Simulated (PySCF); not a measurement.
A side-by-side comparison of computed properties.

First species: C5H6O.
SMILES: `CC1=CC=CO1`

Second species: 1-chloro-2,2-difluoroethylene, C2HClF2.
SMILES: `FC(F)=CCl`

Levels: PBE0/def2-SVPD for dipole moment, HOMO energy, LUMO energy, HOMO–LUMO gap, static isotropic polarisability and electronic spatial extent ⟨r²⟩ about the centre of nuclear charge; TDDFT PBE0/def2-SVPD for lowest singlet excitation; TDA PBE0/def2-SVPD for lowest triplet excitation (Tamm–Dancoff); ΔSCF PBE0/def2-SVPD for vertical ionisation energy; PBE0-D3(BJ)/def2-SVP for rotational constant A and rotational constant C. Geometries: PBE0-D3(BJ)/def2-SVP. Each structure is a single optimised conformer of the isolated species, non-relativistic unless stated. Electronic properties by PySCF.

Values for the first species:

- Dipole moment: 0.62 D
- HOMO energy: -6.34 eV
- LUMO energy: 0.35 eV
- HOMO–LUMO gap: 6.69 eV
- Lowest singlet excitation: 6.08 eV
- Lowest triplet excitation (Tamm–Dancoff): 3.94 eV
- Static isotropic polarisability: 60.5 au
- Vertical ionisation energy: 8.39 eV
- Electronic spatial extent ⟨r²⟩ about the centre of nuclear charge: 502 bohr²
- Rotational constant A: 8.850 GHz
- Rotational constant C: 2.582 GHz

Problem. Estimate the same properties for the second species, and the change in each.

Solution. 
| property | first | second | second less first |
| --- | --- | --- | --- |
| dipole moment | 0.62 D | 1.04 D | +0.42 D |
| HOMO energy | -6.34 eV | -7.55 eV | -1.21 eV |
| LUMO energy | 0.35 eV | -0.06 eV | -0.41 eV |
| HOMO–LUMO gap | 6.69 eV | 7.49 eV | +0.80 eV |
| lowest singlet excitation | 6.08 eV | 6.21 eV | +0.13 eV |
| lowest triplet excitation (Tamm–Dancoff) | 3.94 eV | 4.30 eV | +0.36 eV |
| static isotropic polarisability | 60.5 au | 40.8 au | -19.7 au |
| vertical ionisation energy | 8.39 eV | 9.94 eV | +1.55 eV |
| electronic spatial extent ⟨r²⟩ about the centre of nuclear charge | 502 bohr² | 543 bohr² | +41 bohr² |
| rotational constant A | 8.850 GHz | 10.775 GHz | +1.925 GHz |
| rotational constant C | 2.582 GHz | 1.886 GHz | -0.696 GHz |

On the first: The vertical singlet–triplet gap S1 − T1 is 2.14 eV (TDDFT singlet less Tamm–Dancoff triplet; S1: HOMO→LUMO+1, weight 0.97; T1: HOMO→LUMO, weight 0.95). In wavenumbers S1 is 49000 cm⁻¹ (1 eV = 8065.54 cm⁻¹).

On the second: The polarisability is 6.05 Å³ as a volume (1 au = 0.148185 Å³), or 0.85 au for each of the 48 electrons. No computed singlet falls in the visible range (750 to 380 nm, 1.65 to 3.26 eV); S1 lies 2.95 eV above its blue end.

Wall time of the runs with 6 to 12 atoms in the input: TDDFT PBE0/def2-SVPD (2 runs), 12 to 32 s each; PBE0-D3(BJ)/def2-SVP geometry optimisation (2 runs), 14 to 46 s each. They ran on one thread of Arm Neoverse V1 (where recorded). This isn't a like-for-like benchmark. Some hosts were shared, so the times are rough.
